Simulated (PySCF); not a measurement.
# One shape, several levels: C3H6O (propionaldehyde)

Wanted: a comparison of 6 runs (HF/STO-3G, HF/3-21G, CAM-B3LYP/cc-pVDZ, M06-L/cc-pVDZ, wB97M-V/cc-pVDZ, CCSD(T)/cc-pVDZ) of C3H6O (propionaldehyde). 

The results are computed with PySCF 2.14.0.

1 further run of the same task is left out (set aside as unsound or not needed).

## Step 1: Starting point

C3H6O has 10 atoms, charge 0, and is taken as a singlet. SMILES: `CCC=O`. The coordinates come from a PBE0-D4/def2-TZVP relaxation. This is one conformer, not always the lowest.

Bond lengths: C1–C2 1.524 Å, C2–C3 1.499 Å, C3–O4 1.200 Å, C1–H5 1.091 Å, C1–H6 1.093 Å, C1–H7 1.092 Å, C2–H8 1.091 Å, C2–H9 1.098 Å, C3–H10 1.115 Å. Some angles: C1–C2–C3 111.5°, C2–C3–O4 125.2°, C1–C2–H8 112.1°, C1–C2–H9 109.4°, C3–C2–H8 108.7°, C3–C2–H9 106.9°, C2–C1–H5 110.8°, C2–C1–H6 111.3°, C2–C1–H7 111.1°, C2–C3–H10 114.5°.

## Step 2: A single-point energy at HF/STO-3G (run 1)

Input file job.py:

```python
# CCC=O
from pyscf import gto

molecule = gto.M(
    atom=[
    ('C', (-0.707700, 0.551310, 0.734520)),
    ('C', (0.009990, -0.611320, 0.059310)),
    ('C', (0.904630, -0.138160, -1.046290)),
    ('O', (0.876860, -0.536860, -2.177460)),
    ('H', (-1.291210, 0.203260, 1.587990)),
    ('H', (0.002580, 1.297550, 1.100060)),
    ('H', (-1.389300, 1.048470, 0.041120)),
    ('H', (-0.687970, -1.346680, -0.344940)),
    ('H', (0.650120, -1.119310, 0.792320)),
    ('H', (1.632020, 0.651720, -0.746620)),
],
    basis='sto-3g',
    max_memory=1860,
    verbose=3,
    charge=0,
)

hf = molecule.RHF()
hf.conv_tol = 1e-10
hf.kernel()
if not hf.converged:
    hf = hf.newton().run(hf.mo_coeff, hf.mo_occ)

e_tot = hf.e_tot
print(f'total energy: {e_tot:.8f} hartree')
```

Command:

```sh
$ OMP_NUM_THREADS=1 python job.py
```

What it wrote:

```text
converged SCF energy = -189.523300553616
total energy: -189.52330055 hartree
```

Run time: 0.54 s. Hardware: 1 thread of Intel Xeon 6975P-C (Granite Rapids), shared host; peak memory 0.12 GiB.

## Step 3: A single-point energy at HF/3-21G (run 2)

Input file input.xyz:

```xyz
10

C     -0.707700     0.551310     0.734520
C      0.009990    -0.611320     0.059310
C      0.904630    -0.138160    -1.046290
O      0.876860    -0.536860    -2.177460
H     -1.291210     0.203260     1.587990
H      0.002580     1.297550     1.100060
H     -1.389300     1.048470     0.041120
H     -0.687970    -1.346680    -0.344940
H      0.650120    -1.119310     0.792320
H      1.632020     0.651720    -0.746620
```

Input file input.py:

```python
from pyscf import gto, scf

system = gto.M(
    atom='input.xyz',
    verbose=4,
    charge=0,
    spin=0,
    basis='3-21g',
    max_memory=1860,
)

myscf = scf.RHF(system)
myscf.conv_tol = 1e-10
myscf.kernel()
if not myscf.converged:
    myscf = myscf.newton().run(myscf.mo_coeff, myscf.mo_occ)

e_final = myscf.e_tot
print('E = %.10f Eh' % e_final)
```

Command:

```sh
$ OMP_NUM_THREADS=1 python input.py
```

What it wrote:

```text
PySCF version 2.14.0

[... 66 lines left out ...]
converged SCF energy = -190.873879188163
E = -190.8738791882 Eh
```

It took 0.48 s on 1 thread of Intel Xeon 6975P-C (Granite Rapids), shared host; peak memory 0.1 GiB.

Runs 3 to 5 aren't shown in full; the table further down has their settings and results.

## Step 4: A single-point energy at CCSD(T)/cc-pVDZ (run 6)

input.xyz, as its differences from that of step 3:

```diff
@@ -1,3 +1,3 @@
 10
-
+C3H6O
 C     -0.707700     0.551310     0.734520
```

Input file input.py:

```python
from pyscf import gto, scf, cc

molecule = gto.M(
    atom='input.xyz',
    max_memory=1860,
    charge=0,
    basis='cc-pvdz',
    verbose=3,
)

mf = scf.RHF(molecule)
mf.conv_tol = 1e-10
mf.kernel()
if not mf.converged:
    mf = mf.newton().run(mf.mo_coeff, mf.mo_occ)

mycc = cc.CCSD(mf, frozen=4)
mycc.kernel()
e_t = mycc.ccsd_t()
e_tot = mycc.e_tot + e_t
print('E = %.10f Eh' % e_tot)
```

Command:

```sh
$ OMP_NUM_THREADS=1 python input.py
```

What it wrote:

```text
converged SCF energy = -191.965687856492
E(CCSD) = -192.6059053046777  E_corr = -0.640217448185634
CCSD(T) correction = -0.0195104681122442
E = -192.6254157728 Eh
```

Wall time 12 s (1 thread of Intel Xeon 6975P-C (Granite Rapids), shared host); peak memory 0.44 GiB.

## Step 5: The series

```
run              level  integration grid  nlc grid  energy (Eh)  dipole moment (D) of the reference  HOMO energy (eV)  LUMO energy (eV)  wall time
  1          HF/STO-3G                 –         –  -189.523301                                1.83             -8.99              8.15     0.54 s
  2           HF/3-21G                 –         –  -190.873879                                3.04            -11.07              4.41     0.48 s
  3  CAM-B3LYP/cc-pVDZ                 5         –  -193.049787                                2.65             -8.54              0.93       18 s
  4      M06-L/cc-pVDZ                 5         –  -193.128076                                2.63             -5.82             -1.26       20 s
  5    wB97M-V/cc-pVDZ                 5         1  -193.057643                                2.61             -9.50              2.02       72 s
  6    CCSD(T)/cc-pVDZ                 –         –  -192.625416                                3.09            -11.24              4.00       12 s
```

## Step 6: What came out

| quantity | value |
| --- | --- |
| run 6: total energy | -192.62542 Eh |
| run 6: dipole moment (Hartree–Fock density) | 3.09 D |
| run 6: HOMO energy (Hartree–Fock orbitals) | -11.24 eV |
| run 6: LUMO energy (Hartree–Fock orbitals) | 4.00 eV |
| run 6: HOMO–LUMO gap (Hartree–Fock orbitals) | 15.24 eV |
| run 6: correlation energy (4 core orbitals frozen) | -659.7 mEh |
| run 6: (T) correction | -19.51 mEh |
| run 6: T1 diagnostic | 0.013 |

Over runs 1, 2, 3, 4, 5 the dipole moment (its size) runs from 1.83 D (HF/STO-3G) to 3.04 D (HF/3-21G). Over runs 1, 2, 3, 4, 5 the HOMO–LUMO gap runs from 4.56 eV (M06-L/cc-pVDZ) to 17.14 eV (HF/STO-3G). The two ends differ in method and basis. Totals of different functionals can't be ranked against each other. In run 1 the basis is minimal, so the values are rough. All runs together took 2.1 min, the longest 72 s.
